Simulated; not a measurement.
Compare A (`C=C/C=C\C`) with its isomer B (`C=CC1CC1`).

Isolated molecules relaxed with PBE0-D4/def2-TZVP; ΔE leaves out vibrations. CCSD(T)/CBS is the MP2 limit (def2-TZVPP, def2-QZVPP) plus CCSD(T) − MP2 in def2-TZVPP, frozen cores. Functionals use def2-TZVPP. Each species was taken in one conformer, which may not be the lowest.

**Question.** Which isomer does CCSD(T)/CBS put lower? Give the gap. (Estimate.)

**Answer.** Computed: A, by 9.7 kcal/mol.

**Question.** Give E(B) − E(A) in kcal/mol with PBE-D4, r2SCAN-D4, CCSD(T)/def2-SVP, HF/def2-TZVPP, ωB97M-V, BLYP-D4, B2PLYP. (An estimate is asked.)

**Answer.** The program gave: PBE-D4 8.8, r2SCAN-D4 8.8, CCSD(T)/def2-SVP 8.6, HF/def2-TZVPP 11.2, ωB97M-V 7.4, BLYP-D4 14.2, B2PLYP 10.7. None reverses the order clearly.

**Question.** Does the order hold for the free energy at 298.15 K (harmonic terms from PBE0-D4)? (Best estimate.)

**Answer.** The calculation gave: Yes: G(B) − G(A) = +11.0 kcal/mol, for one conformer each.

Largest T1 diagnostic: 0.011.

In def2-TZVPP, CCSD(T) changes the Hartree–Fock value by −1.9 kcal/mol (the triples alone add +0.6 kcal/mol) and MP2 changes it by −4.2 kcal/mol. From r2SCAN to r2SCAN0 (25 % exact exchange), in def2-TZVPP and without D4, E(B) − E(A) moves by −1.8 kcal/mol.

Wall times of runs on species here (13 atoms): BLYP-D4/def2-TZVPP single point (2 runs), 1.8 to 2.4 s each; PBE0-D4/def2-TZVP vibrational analysis (2 runs), 2.2 to 3 min each. They ran on 4 threads of Arm Neoverse V2 or Intel Xeon Platinum 8259CL. The hosts were shared with other jobs. The program was a development build.
